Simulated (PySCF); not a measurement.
C₂H₂Cl (SMILES [CH-]=CCl), charge -1, singlet, at the geometry of the source list (in this run its highest filled SCF level lies above zero, so its values depend strongly on the basis, on diffuse functions most of all). Base run: B3LYP/6-31G in PySCF.

The PySCF input:
```python
from pyscf import gto, scf, dft

mol = gto.Mole()
mol.atom = '''
    C    -0.306533   -0.145510    0.000000
    C     0.996690    0.126981    0.000000
    Cl   -0.938088   -1.756506    0.000000
    H    -1.077631    0.615437    0.000000
    H     1.325563    1.159599    0.000000
'''
mol.basis = '6-31g'
mol.charge = -1
mol.spin = 0
mol.verbose = 4
mol.build()

mf = dft.RKS(mol)
mf.xc = 'b3lyp'
mf.kernel()
```

Variants of this job, named by their change:

```json
[
 {"change": "base", "ΔE vs base (mEh)": "0.000", "fitting functions": "-"},
 {"change": "exchange = seminumerical (SGX) (with mf = sgx.sgx_fit(mf, auxbasis='def2-universal-jfit'); with mf.with_df.dfj = True)", "ΔE vs base (mEh)": "-0.070", "fitting functions": "171"},
 {"change": "only_dfj = on; auxbasis = def2-universal-jfit", "ΔE vs base (mEh)": "-0.072", "fitting functions": "171"},
 {"change": "auxbasis = autoaux", "ΔE vs base (mEh)": "-1.138", "fitting functions": "289"},
 {"change": "auxbasis = def2-universal-jfit", "ΔE vs base (mEh)": "413.8", "fitting functions": "171"},
 {"change": "auxbasis = def2-universal-jkfit", "ΔE vs base (mEh)": "-0.016", "fitting functions": "314"},
 {"change": "auxbasis = def2-tzvp-ri", "ΔE vs base (mEh)": "-24.511", "fitting functions": "295"},
 {"change": "auxbasis = cc-pvtz-ri", "ΔE vs base (mEh)": "-10.969", "fitting functions": "344"},
 {"change": "auxbasis = even-tempered beta=3.0", "ΔE vs base (mEh)": "-3.812", "fitting functions": "191"},
 {"change": "auxbasis = even-tempered beta=1.6", "ΔE vs base (mEh)": "-1.050", "fitting functions": "426"}
]
```

A fitting set is made for a task (jfit for Coulomb, jkfit for Coulomb and exchange, ri for correlation) and for a family of orbital bases.
